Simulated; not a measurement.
Consider the substitution at a C–C bond: `C=C/C=C/C` + `O/C=C\Cl` → `CO/C=C/Cl` + `C=CC=C`.

Isolated molecules relaxed with PBE0-D4/def2-TZVP; ΔE leaves out vibrations. CBS: MP2 limit from def2 TZ/QZ plus the TZ coupled-cluster correction, frozen cores. Double bonds are as drawn, so ΔE can hold a change between cis and trans. One conformer a species, not always the lowest.

`C=C/C=C/C`:

```xyz
13

C     1.401    1.567   -1.627
C     1.027    1.065   -0.450
C     0.014    0.046   -0.279
C    -0.352   -0.450    0.904
C    -1.389   -1.496    1.109
H     2.165    2.330   -1.702
H     0.949    1.226   -2.553
H     1.502    1.430    0.459
H    -0.466   -0.325   -1.183
H     0.139   -0.068    1.798
H    -2.196   -1.131    1.753
H    -0.969   -2.376    1.609
H    -1.826   -1.818    0.162
```

`O/C=C\Cl`:

Z-matrix (Å, degrees):
```
C
C 1 1.329
O 1 1.339 2 126.4
H 1 1.083 2 120.5 3 180.0
Cl 2 1.727 1 120.6 3 -0.0
H 2 1.078 1 123.5 3 -180.0
H 3 0.968 1 108.3 2 -0.0
```

`CO/C=C/Cl`:

```xyz
10

C     0.984    0.166   -1.362
O     0.320    0.720   -0.246
C    -0.491   -0.134    0.408
C    -0.898    0.110    1.647
Cl   -2.001   -0.933    2.451
H     1.509    0.984   -1.853
H     1.708   -0.595   -1.054
H     0.270   -0.276   -2.065
H    -0.820   -1.017   -0.137
H    -0.582    0.977    2.211
```

`C=CC=C`:

```xyz
10

C    -0.619   -0.600   -1.624
C    -0.173    0.216   -0.669
C     0.174   -0.216    0.669
C     0.619    0.600    1.624
H    -0.748   -1.662   -1.441
H    -0.867   -0.235   -2.613
H    -0.054    1.276   -0.882
H     0.054   -1.276    0.882
H     0.748    1.662    1.441
H     0.867    0.235    2.613
```

| level | ΔE (eV) |
| --- | --- |
| HF/def2-TZVPP | 0.64 |
| CCSD/def2-TZVPP | 0.75 |

(1) What does CCSD(T)/CBS give? (Estimate.)

Largest T1 diagnostic among the species: 0.012.

## Answers

(1) The program gave: +0.79 eV. The listed levels differ from it by -0.15, -0.04 eV.

In def2-TZVPP, CCSD(T) changes the Hartree–Fock value by +0.12 eV (the triples alone add +0.01 eV) and MP2 changes it by +0.20 eV.

CCSD(T)/CBS has its own doubt, a few kJ/mol and more with outer-core shells, so smaller differences from it don't rank the levels.

Wall times of runs on species here (7 to 13 atoms): PBE0-D4/def2-TZVPP single point (4 runs), 2.1 to 2.5 s each; PBE0-D4/def2-TZVP relaxation (4 runs), 16 to 31 s each; CCSD(T)/def2-TZVPP single point (4 runs), 45 s to 2.5 min each; PBE0-D4/def2-TZVP vibrational analysis (3 runs), 75 s to 2.5 min each. They ran on 2 to 4 threads of Arm Neoverse V1 or Intel Xeon Platinum 8259CL (where recorded). Some hosts were shared with other jobs. The program was a development build.
